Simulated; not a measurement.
Breaking the C1–S2 bond in CS (multiplicity 1 held). Energies count from the point at 1.532 Å.


Restricted levels (R-, RO-) in cc, def2 and unpolarised 6-31G sets keep to the state of the molecule at rest. Active spaces are followed from rest. Levels need not reach the same state.

Cores are frozen in the correlated methods.

Codes used: the program. Each number belongs to the level named beside it.

R-PBE/cc-pV(T+d)Z gives 231.73 kcal/mol for the energy at R = 6.128 Å.

Task: Predict the shift from PBE, with its sign, for: R-r2SCAN/cc-pV(T+d)Z, R-B3LYP/cc-pV(T+d)Z, R-wB97X-V/cc-pV(T+d)Z, R-MP2/cc-pV(T+d)Z, SC-NEVPT2 on CASSCF(10,8)/cc-pV(T+d)Z, FIC-MRCISD+Q on CASSCF(10,8)/cc-pV(T+d)Z.

Result: R-r2SCAN/cc-pV(T+d)Z 19.32; R-B3LYP/cc-pV(T+d)Z 12.44; R-wB97X-V/cc-pV(T+d)Z 11.64; R-MP2/cc-pV(T+d)Z 26.24; SC-NEVPT2 on CASSCF(10,8)/cc-pV(T+d)Z -65.44; FIC-MRCISD+Q on CASSCF(10,8)/cc-pV(T+d)Z -68.50 kcal/mol. 4 of 6 lie above PBE; the widest gap is to FIC-MRCISD+Q on CASSCF(10,8)/cc-pV(T+d)Z.

Doubts at one or more of the structures used: a restricted determinant that unrestricted orbitals would lower (R-PBE/cc-pV(T+d)Z, R-r2SCAN/cc-pV(T+d)Z, R-B3LYP/cc-pV(T+d)Z, R-wB97X-V/cc-pV(T+d)Z, R-MP2/cc-pV(T+d)Z).
